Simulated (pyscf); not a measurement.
HO–As(OH)–OH + gallane (GaH₃) → HO–As(OH)–O–GaH₂ + hydrogen (H₂), a four-centre exchange (singlet surface; H–O, Ga–H broken, Ga–O, H–H formed). Structures and frequencies: ωB97X-D3(BJ)/def2-SVP in PySCF. Energies in kcal/mol from the separated reactants.

Small-basis levels: PySCF, no dispersion term, spherical d functions. AM1 to PM7: differences of heats of formation from MOPAC, which are fitted to 298 K values and so differ in kind from electronic energies by zero-point and thermal terms. GFN2-xTB: tblite. Cost: rough CPU time at the saddle relative to B3LYP/6-31G*+LANL2DZ, from one job on a shared machine.

```
level                   barrier  reaction energy        cost
----------------------  -------  ---------------  ----------
HF/STO-3G                  22.8            -41.9         0.1
HF/3-21G                   -0.1            -54.4         0.2
HF/6-31G*+LANL2DZ          22.0            -27.7         0.1
BP86/6-31G*+LANL2DZ         1.7            -33.8           1
PBE/6-31G*+LANL2DZ          0.1            -34.2           2
B3LYP/3-21G               -17.2            -61.8           1
B3LYP/LANL2DZ               2.7            -35.8         0.8
M06-2X/6-31G*+LANL2DZ       3.4            -36.2           2
GFN2-xTB                    0.2            -27.4           –
AM1                         7.0            -10.4           –
PM3                         1.2            -56.9           –
PM6                         8.4            -41.6           –
ωB97M-D3(BJ)/def2-TZVP      9.2            -22.3           –
```

Against the last row the barrier runs from -26.4 (B3LYP/3-21G) to +13.6 kcal/mol (HF/STO-3G). At HF/3-21G, B3LYP/3-21G this geometry lies under one side, so the entry may be no barrier of that level: it is a single point on another level's saddle. ωB97M-D3(BJ)/def2-TZVP has limits of its own. On the reactant side the descent ends in an adduct with a Ga–O contact (not fully relaxed), 17.4 kcal/mol under the separated species and 23.8 kcal/mol under the saddle at ωB97X-D3(BJ)/def2-TZVP. What is counted as formed (Ga–O) is already present as a longer contact in the reactant adduct; forming that adduct is a step of its own. At the saddle there is also a short Ga–H contact that neither side keeps. At ωB97X-D3(BJ)/def2-TZVP the barrier from the zero used here is 6.4 kcal/mol. HO–As(OH)–O–GaH₂ is closed by a dative Ga–O contact into a four-membered As–O–Ga–O ring, across which As and Ga come close. This is the saddle that the search found; another between the same sides may lie lower. In the def2 sets elements up to Kr have no core potential.
